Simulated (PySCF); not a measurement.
# From a raw peak list to a structure

Formula C3H3F3. The spectrum was simulated from the full spin Hamiltonian at 500 MHz with 0.8 Hz Lorentzian lines, from shifts rounded to 0.01 ppm and J to 0.1 Hz, couplings under 1 Hz left out.

Maxima in ppm (height), grouped by integral:
1H: 7.474 (21), 7.469 (54), 7.465 (54), 7.460 (22), 7.449 (22), 7.444 (55), 7.440 (55), 7.435 (22), 7.305 (21), 7.300 (54), 7.296 (54), 7.291 (22), 7.280 (22), 7.276 (55), 7.271 (56), 7.266 (22)
1H: 6.846 (21), 6.842 (40), 6.838 (22), 6.832 (22), 6.828 (40), 6.824 (21), 6.721 (42), 6.717 (81), 6.713 (43), 6.707 (43), 6.703 (81), 6.699 (42), 6.596 (21), 6.592 (40), 6.588 (22), 6.582 (22), 6.578 (40), 6.574 (21)
1H: 5.705 (21), 5.701 (20), 5.679 (53), 5.675 (72), 5.671 (23), 5.654 (53), 5.650 (100), 5.646 (54), 5.629 (23), 5.625 (71), 5.620 (52), 5.599 (20), 5.595 (20)

- structure optimised with GFN2-xTB
- spin–spin couplings from B3LYP/pcJ-1
- shielding tensors at PBE0/pcSseg-1 (GIAO)
- run in PySCF 2.14
- averaged over atoms made equivalent by symmetry, fast rotation or ring inversion, a single conformation, non-relativistic Hamiltonian, no solvent model

Scale: 1H against TMS (reference shieldings calculated alike).

Problem. Analyse the multiplets.

Solution. 1H NMR (500 MHz, computed): δ 7.37 (m, 1H), 6.71 (tdt, J = 62.4, 7.0, 2.1 Hz, 1H), 5.65 (m, 1H). These are first-order names from the parameters used; overlap and second-order distortion can hide them in the list.

Problem. What is the compound?

Solution. SMILES F/C=C/C(F)F.

Numbering as in the mapped SMILES `[F:1]/[CH:2]=[CH:3]/[CH:4]([F:5])[F:6]` (H(Xn): hydrogen on atom n).

δ 7.37: H(C2), hydrogen on an alkene CH, coupled to F1 (84.4 Hz), H(C3) (12.4 Hz), F5/F6 (2.4 Hz), H(C4) (2.1 Hz). δ 6.71: H(C4), hydrogen on an allylic sp3 CH bonded to 2 F, coupled to F5/F6 (62.4 Hz), F1 (7.0 Hz), H(C3) and H(C2) (2.1 Hz). δ 5.65: H(C3), hydrogen on an alkene CH, coupled to F1 (14.8 Hz), F5/F6 (12.8 Hz), H(C2) (12.4 Hz), H(C4) (2.1 Hz).

The data come from this structure; uniqueness wasn't tested.

Splittings below 1 Hz are ignored in the labels, and close J values are merged. Unscaled 3J(H,H) at this level run about 10 % above measured values. Couplings across =CH–CH2 type bonds come from one rotamer and its mirror image, and can be 1–2 Hz further off. Only one conformer was computed, so three-bond couplings in flexible chains and rings are approximate.

Wall time of the runs with 9 atoms in the input: PBE0/pcSseg-1 NMR shielding, 13 s; B3LYP/pcJ-1 indirect spin-spin coupling, 62 s. They ran on one thread (processor not recorded). The times give a sense of scale, and aren't a controlled comparison.
